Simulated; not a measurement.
Born–Oppenheimer molecular dynamics of C3H4 (7 atoms, charge 0, multiplicity 1). It starts from a relaxed structure.

All numbers below come from RKS BLYP/6-31G.

```
ensemble                      : NVE (velocity Verlet)
time step                     : 0.5 fs
steps asked                   : 100
starting velocities drawn for : 200 K
seed                          : 719187
```

First frame:

```xyz
7
Properties=species:S:1:pos:R:3
C -1.365 -0.693 -0.813
C -0.396 -0.211 -0.244
C 0.768 0.368 0.439
H -2.213 -1.114 -1.312
H 1.289 1.103 -0.200
H 0.475 0.888 1.369
H 1.504 -0.409 0.715
```

Problem. What does the run give?

Solution. All steps were run.

- steps done: 100
- time covered: 50 fs
- mean temperature over the second half: 95 K
- spread of the potential energy over the second half: 2.5 meV per atom
- mean potential energy of the second half above the start: 9.7 meV per atom

The conserved energy stayed within 0.097 meV per atom of its start (net change 0.035 meV per atom), so the integration is sound. A run of 0.05 ps of so small a system gives no equilibrium averages. Limits of this set-up: no polarisation functions.

Problem. What happens to the structure?

Solution. The same pairs are bonded in the first frame and the last. Pairs count as bonded within 1.25 times the sum of covalent radii (0.12 Å more for H–H). Another seed would give other details.

Problem. How do temperature and energy run in time?

Solution. 
```json
{"time (fs)": "0.0", "T (K)": "200", "potential energy less start (eV)": "0.000", "conserved less start (meV/atom)": "0.00"}
{"time (fs)": "4.0", "T (K)": "128", "potential energy less start (eV)": "0.047", "conserved less start (meV/atom)": "0.06"}
{"time (fs)": "8.0", "T (K)": "63", "potential energy less start (eV)": "0.089", "conserved less start (meV/atom)": "0.09"}
{"time (fs)": "12.0", "T (K)": "87", "potential energy less start (eV)": "0.074", "conserved less start (meV/atom)": "0.06"}
{"time (fs)": "16.0", "T (K)": "128", "potential energy less start (eV)": "0.047", "conserved less start (meV/atom)": "0.02"}
{"time (fs)": "20.0", "T (K)": "84", "potential energy less start (eV)": "0.075", "conserved less start (meV/atom)": "0.07"}
{"time (fs)": "24.0", "T (K)": "49", "potential energy less start (eV)": "0.098", "conserved less start (meV/atom)": "0.07"}
{"time (fs)": "28.0", "T (K)": "70", "potential energy less start (eV)": "0.084", "conserved less start (meV/atom)": "0.04"}
{"time (fs)": "32.0", "T (K)": "103", "potential energy less start (eV)": "0.063", "conserved less start (meV/atom)": "0.05"}
{"time (fs)": "36.0", "T (K)": "84", "potential energy less start (eV)": "0.075", "conserved less start (meV/atom)": "0.09"}
{"time (fs)": "40.0", "T (K)": "87", "potential energy less start (eV)": "0.073", "conserved less start (meV/atom)": "0.06"}
{"time (fs)": "44.0", "T (K)": "123", "potential energy less start (eV)": "0.050", "conserved less start (meV/atom)": "0.02"}
{"time (fs)": "48.0", "T (K)": "125", "potential energy less start (eV)": "0.049", "conserved less start (meV/atom)": "0.05"}
```

The run took 58 s on 1 CPU thread of a shared host.
